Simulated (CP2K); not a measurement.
**PM6-FM run of C3H2N2 (malononitrile)**

What is the vertical electron affinity of C3H2N2 (malononitrile) at PM6-FM? 

The results are computed with CP2K 2026.2.

3 further runs of the same task are left out: 2 that didn't finish, 1 set aside as unsound or not needed.

### Step 1. The system as given

C3H2N2 has 7 atoms, charge 0, and is taken as a singlet. SMILES: `N#CCC#N`. The coordinates come from a GFN2-xTB relaxation.

Bond lengths: N1–C2 1.140 Å, C2–C3 1.447 Å, C3–C4 1.447 Å, C4–N5 1.141 Å, C3–H6 1.095 Å, C3–H7 1.096 Å. Angles: N1–C2–C3 179.7°, C2–C3–C4 110.0°, C3–C4–N5 179.7°, C2–C3–H6 109.3°, C2–C3–H7 109.4°, C4–C3–H6 109.4°, C4–C3–H7 109.3°, H6–C3–H7 109.4°.

### Step 2. Energy and forces at PM6-FM

The input, molecule.pdb:

```
HETATM    1 N    MOL A   1      -0.543  -2.201   0.602  1.00  0.00           N
HETATM    2 C    MOL A   1      -0.382  -1.081   0.461  1.00  0.00           C
HETATM    3 C    MOL A   1      -0.174   0.341   0.290  1.00  0.00           C
HETATM    4 C    MOL A   1       0.632   0.586  -0.887  1.00  0.00           C
HETATM    5 N    MOL A   1       1.271   0.776  -1.813  1.00  0.00           N
HETATM    6 H    MOL A   1       0.339   0.740   1.171  1.00  0.00           H
HETATM    7 H    MOL A   1      -1.143   0.840   0.176  1.00  0.00           H
END
```

The input, calc.inp:

```
&GLOBAL
    PROJECT calc
    RUN_TYPE ENERGY_FORCE
    PRINT_LEVEL MEDIUM
&END GLOBAL

&FORCE_EVAL
    METHOD QS
    &DFT
        &QS
            METHOD PM6-FM
            EPS_DEFAULT 1.0E-10
            &SE
                &COULOMB
                    CUTOFF [angstrom] 50
                    RC_RANGE [angstrom] 0
                &END COULOMB
                &EXCHANGE
                    CUTOFF [angstrom] 50
                    RC_RANGE [angstrom] 0
                &END EXCHANGE
            &END SE
        &END QS
        # no periodic images
        &POISSON
            PERIODIC NONE
            POISSON_SOLVER ANALYTIC
        &END POISSON
        # SCF settings
        &SCF
            SCF_GUESS ATOMIC
            EPS_SCF 1.0E-06
            MAX_SCF 150
            ADDED_MOS 8
            &DIAGONALIZATION
                ALGORITHM STANDARD
            &END DIAGONALIZATION
            &MIXING
                METHOD DIRECT_P_MIXING
                ALPHA 0.4
            &END MIXING
        &END SCF
        # extra output
        &PRINT
            &MOMENTS
                PERIODIC F
                REFERENCE COM
                MAX_MOMENT 1
            &END MOMENTS
            &MO ON
                ENERGIES T
                OCCUPATION_NUMBERS T
                NDIGITS 6
                &EACH
                    QS_SCF 0
                &END EACH
                ADD_LAST NUMERIC
            &END MO
            &HIRSHFELD OFF
            &END HIRSHFELD
        &END PRINT
    &END DFT
    # atoms, cell and kinds
    &SUBSYS
        &CELL
            ABC 10.4 11 11
            PERIODIC NONE
        &END CELL
        &TOPOLOGY
            COORD_FILE_NAME molecule.pdb
            COORD_FILE_FORMAT PDB
            CONN_FILE_FORMAT OFF
            &CENTER_COORDINATES
            &END CENTER_COORDINATES
        &END TOPOLOGY
    &END SUBSYS
    # extra output
    &PRINT
        &FORCES ON
        &END FORCES
    &END PRINT
&END FORCE_EVAL
```

Run with:

```
$ OMP_NUM_THREADS=1 cp2k.psmp calc.inp > calc.out
```

Output:

```text
CP2K| version string:                                       CP2K version 2026.2
[...]
 GLOBAL| Method name                                                        CP2K
[...]
 GLOBAL| Run type                                                   ENERGY_FORCE
[...]
                             - Atoms:                                          7
[...]
                             - Spherical basis functions:                     22
[...]
 Number of electrons:                                                         24
[...]
     1 P_Mix/Diag. 0.40E+00    0.0     0.91123744       -20.8072142572 -2.08E+01
[...]
    17 DIIS/Diag.  0.80E-07    0.0     0.00000015       -27.5121286177 -2.35E-12
  *** SCF run converged in    17 steps ***
  Core-core repulsion energy [eV]:                           1478.44946813819934
  Core Hamiltonian energy [eV]:                             -1199.60774799528235
  Two-electron integral energy [eV]:                        -2054.96962534055956
  Electronic energy [eV]:                                   -2227.09256066556190
  Total energy [eV]:                                         -748.64309252736268
  Atomic reference energy [eV]:                               753.47610210078767
  Heat of formation [kcal/mol]:                               111.45185727030331
[...]
 SE_DIPOLE| Moment [Debye]          1.46983037      -2.87673749      -2.44544705
 SE_DIPOLE| Derivative [a.u.]       0.00000000       0.00000000       0.00000000
 ENERGY| Total FORCE_EVAL ( QS ) energy [hartree]            -27.512128617706644
 FORCES| Atomic forces [hartree/bohr]
 FORCES|   Atom     x               y               z               |f|
 FORCES|      1 -5.65468760E-03 -3.56691439E-02  4.81035449E-03   3.64335399E-02
 FORCES|      2  3.29907981E-03  2.30250417E-02 -2.37194893E-03   2.33808173E-02
 FORCES|      3  1.03069603E-02 -2.09072848E-02 -1.86710017E-02   2.98656038E-02
 FORCES|      4 -1.18039150E-02 -3.66078215E-03  1.77069357E-02   2.15932700E-02
 FORCES|      5  1.91014374E-02  6.58775403E-03 -2.79491143E-02   3.44879168E-02
 FORCES|      6  1.27805945E-02  1.41339280E-02  2.70095957E-02   3.30549509E-02
 FORCES|      7 -2.80294694E-02  1.64904871E-02 -5.34820962E-04   3.25249650E-02
 FORCES| Sum    -3.33066907E-16 -2.22044605E-16 -9.78384040E-16
 FORCES| Total atomic force                                       1.05710581E-15
[...]
```

Run time: 0.42 s. Hardware: 1 thread of Arm Neoverse N1, shared host; peak memory 0.13 GiB.

### Step 3. The doublet anion

molecule.pdb is that of step 2.

The input, job.inp:

```
&GLOBAL
    PROJECT_NAME job
    RUN_TYPE ENERGY_FORCE
    PRINT_LEVEL MEDIUM
&END GLOBAL

&FORCE_EVAL
    METHOD QUICKSTEP
    &DFT
        CHARGE -1
        MULTIPLICITY 2
        LSD T
        &QS
            METHOD PM6-FM
            EPS_DEFAULT 1.0E-10
            &SE
                &COULOMB
                    CUTOFF [angstrom] 50
                    RC_RANGE [angstrom] 0
                &END COULOMB
                &EXCHANGE
                    CUTOFF [angstrom] 50
                    RC_RANGE [angstrom] 0
                &END EXCHANGE
            &END SE
        &END QS
        &POISSON
            PERIODIC NONE
            POISSON_SOLVER ANALYTIC
        &END POISSON
        &SCF
            SCF_GUESS ATOMIC
            EPS_SCF 1.0E-06
            MAX_SCF 100
            ADDED_MOS 4
            &DIAGONALIZATION
                ALGORITHM STANDARD
            &END DIAGONALIZATION
            &MIXING
                METHOD DIRECT_P_MIXING
                ALPHA 0.4
            &END MIXING
        &END SCF
        &PRINT
            &MOMENTS
                PERIODIC F
                REFERENCE COM
                MAX_MOMENT 1
            &END MOMENTS
            &MO ON
                ENERGIES T
                OCCUPATION_NUMBERS T
                NDIGITS 6
                &EACH
                    QS_SCF 0
                &END EACH
                ADD_LAST NUMERIC
            &END MO
            &HIRSHFELD OFF
            &END HIRSHFELD
        &END PRINT
    &END DFT
    &SUBSYS
        &CELL
            ABC [angstrom] 10.4 11 11
            PERIODIC NONE
        &END CELL
        &TOPOLOGY
            COORD_FILE_NAME molecule.pdb
            COORD_FILE_FORMAT PDB
            CONN_FILE_FORMAT OFF
            &CENTER_COORDINATES
            &END CENTER_COORDINATES
        &END TOPOLOGY
    &END SUBSYS
    &PRINT
        &FORCES ON
        &END FORCES
    &END PRINT
&END FORCE_EVAL
```

Run with:

```
$ OMP_NUM_THREADS=1 cp2k.psmp -i job.inp > job.out 2>&1
```

Output:

```text
CP2K| version string:                                       CP2K version 2026.2
[...]
 GLOBAL| Method name                                                        CP2K
[...]
 GLOBAL| Run type                                                   ENERGY_FORCE
[...]
                             - Atoms:                                          7
[...]
                             - Spherical basis functions:                     22
[...]
 Number of electrons:                                                         13
[...]
     1 P_Mix/Diag. 0.40E+00    0.0     0.42928828       -20.9997458297 -2.10E+01
[...]
    30 DIIS/Diag.  0.22E-05    0.0     0.00000093       -27.5010095791 -4.25E-10
  *** SCF run converged in    30 steps ***
  Core-core repulsion energy [eV]:                           1478.44946813819934
  Core Hamiltonian energy [eV]:                             -1238.47763181165760
  Two-electron integral energy [eV]:                        -1976.62472885056673
  Electronic energy [eV]:                                   -2226.78999623694108
  Total energy [eV]:                                         -748.34052809874152
  Atomic reference energy [eV]:                               753.47610210078767
  Heat of formation [kcal/mol]:                               118.42915930156283
[...]
 SE_DIPOLE| Moment [Debye]          1.57693065      -3.13038376      -2.63702221
 SE_DIPOLE| Derivative [a.u.]       0.00000000       0.00000000       0.00000000
 ENERGY| Total FORCE_EVAL ( QS ) energy [hartree]            -27.501009579075905
 FORCES| Atomic forces [hartree/bohr]
 FORCES|   Atom     x               y               z               |f|
 FORCES|      1 -7.83454655E-03 -9.61024085E-02  2.91939281E-03   9.64654129E-02
 FORCES|      2  7.82688998E-04  8.89337391E-02  6.94641014E-03   8.92080443E-02
 FORCES|      3  1.14504218E-02 -2.47329069E-02 -2.05344084E-02   3.41246359E-02
 FORCES|      4 -4.72952973E-02  7.23154613E-03  7.10878676E-02   8.56891203E-02
 FORCES|      5  5.25421002E-02  4.94940513E-03 -7.74054767E-02   9.36844530E-02
 FORCES|      6  1.06001941E-02  9.01743555E-03  1.89218521E-02   2.34886088E-02
 FORCES|      7 -2.02455611E-02  1.07031895E-02 -1.93563748E-03   2.29823346E-02
 FORCES| Sum     2.49800181E-16  9.99200722E-16 -1.73472348E-16
 FORCES| Total atomic force                                       1.04445913E-15
[...]
```

It took 0.52 s on 1 thread of Arm Neoverse N1, shared host; peak memory 0.13 GiB.

### Step 4. Outcome

At PM6-FM:

| quantity | value |
| --- | --- |
| singlet C3H2N2: total energy | -27.51213 Eh |
| singlet C3H2N2: dipole moment | 4.05 D |
| singlet C3H2N2: HOMO energy | -13.02 eV |
| singlet C3H2N2: LUMO energy | 0.50 eV |
| singlet C3H2N2: HOMO–LUMO gap | 13.52 eV |
| singlet C3H2N2: heat of formation at this unrelaxed shape | 111.5 kcal/mol |
| singlet C3H2N2: largest force on an atom | 1.873 eV/Å |
| doublet anion: total energy | -27.50101 Eh |
| doublet anion: HOMO energy (highest over α and β) | 0.08 eV |
| doublet anion: LUMO energy (lowest over α and β) | 5.57 eV |
| doublet anion: heat of formation at this unrelaxed shape | 118.4 kcal/mol |
| doublet anion: largest force on an atom | 4.960 eV/Å |
| vertical electron affinity (to the doublet anion) | -0.303 eV |

What this shows: The anion lies 0.30 eV (7.0 kcal/mol) above the neutral: the electron isn't bound at this level. The largest force (singlet C3H2N2) is 1.87 eV/Å: the shape isn't a stationary point for this species at this level. The HOMO (doublet anion) lies at positive energy, 0.08 eV: the electron is unbound at this level or held by a compact basis; values depend on the basis.
